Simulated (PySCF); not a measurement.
Point groups of optimised structures. Computed with PBE0-D3(BJ)/def2-TZVP geometry optimisation, gas phase (PySCF 2.14.0). The symmetry is that of the one conformer found, every atom within 0.08 Å of its image; none is proved a minimum here.

(1) What symmetry has `[CH2:1]=[C:2]([F:3])[Cl:4]`?

(2) What symmetry has metal hydrosulfide, `[Na][SH]`?

(3) What symmetry has `[F:1]/[CH:2]=[CH:3]/[Cl:4]`?

(4) What symmetry has 1-chloro-2,2-difluoroethylene, `FC(F)=CCl`?

## Answers

(1) Cs; asymmetric top; symmetry number 1; 2 operations, which sort the 6 atoms into 6 sets; dipole 1.23 D, in the ab plane, which is the mirror; heavy atoms equivalent by symmetry: none.

(2) Cs; near-prolate asymmetric top; symmetry number 1; 2 operations, which sort the 3 atoms into 3 sets; dipole 8.23 D, in the ab plane, which is the mirror; A, B, C = 287955, 6062, 5937 MHz.

(3) Cs; near-prolate asymmetric top; symmetry number 1; 2 operations, which sort the 6 atoms into 6 sets; dipole 0.16 D, in the ab plane, which is the mirror; A, B, C = 55059, 2488, 2380 MHz; heavy atoms equivalent by symmetry: none.

(4) Cs; near-prolate asymmetric top; symmetry number 1; 2 operations, which sort the 6 atoms into 6 sets; dipole 0.99 D, in the ab plane, which is the mirror.

Timing: 4 timed runs behind this (PBE0-D3(BJ)/def2-TZVP geometry optimisation; inputs of 3 to 6 atoms) took 8.5 to 66 s of wall time each, on one thread of Arm Neoverse N1 or Arm Neoverse V1. The hosts were shared, so the times are rough.
